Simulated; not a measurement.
Input file:

```yaml
crystal:
  periodic: [false, false, false]
  atoms:
    - { symbol: Al, position_ang: [0.185307, -0.244862, 0.231787] }
    - { symbol: H, position_ang: [0.569654, -0.671546, 1.668766] }
    - { symbol: "N", position_ang: [1.973846, 0.099852, -0.009674] }
    - { symbol: H, position_ang: [2.524393, -0.099125, 0.818374] }
    - { symbol: H, position_ang: [2.559815, 0.44009, -0.764363] }
    - { symbol: O, position_ang: [-1.134872, -0.088638, -0.812383] }
    - { symbol: H, position_ang: [-2.056843, -0.28247, -0.649807] }
basis:
  gaussian: { orbitals: def2-SVP }
hamiltonian:
  xc: pbe0
  dispersion: d4
relax:
  f_tol: 0.03
  max_steps: 50
```

Run as:

```bash
$ dft run input.yaml --threads 1 --pin off --max-ram 2048MiB --backend cpu --events-out ev --progress --plain --runs-dir out
```

Hardware: 1 thread of AMD EPYC 9R45 96-Core Processor (Zen 5) (shared host).

Question: Roughly how long does this run take, and how much memory?

Answer: 5.1 s, with a peak of 0.15 GiB, for 7 ionic steps.
